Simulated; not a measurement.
## hcp Zr: surface energy of the (10-10) face by level of theory

No measured value is used here.

```csv
level (code),value (J/m²)
LDA,___
PBE,1.67
r²SCAN,1.82
```

Problem. Some entries are withheld; supply them.

Solution. 
- LDA, value (J/m²): 1.88

Computed faces are unreconstructed. Each level is taken at its own relaxed cell. The program's density-functional and Hartree–Fock values are scalar-relativistic unless marked +SOC, with PAW data made under PBE.
